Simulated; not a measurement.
Job for the program: R-PBE/cc-pVTZ on BH, a point of a bond scan (R = 1.233 Å).

Input:
```yaml
crystal:
  periodic: [false, false, false]
  atoms:
    - {symbol: B, position_ang: [-0.00000000, -0.00000000, -0.20550988]}
    - {symbol: H, position_ang: [0.00000000, 0.00000000, 1.02754940]}
basis:
  gaussian:
    orbitals: cc-pVTZ
    pivot_positions_ang: [[-0.00000000, -0.00000000, -0.20550988], [0.00000000, 0.00000000, 1.02754940]]
hamiltonian:
  xc: {name: PBE}
scf: {lower_state_search: off}
output: {orbitals: {seedname: ./end}}
```

Task: What total energy does the run end on?

Result: -25.2387 hartree.
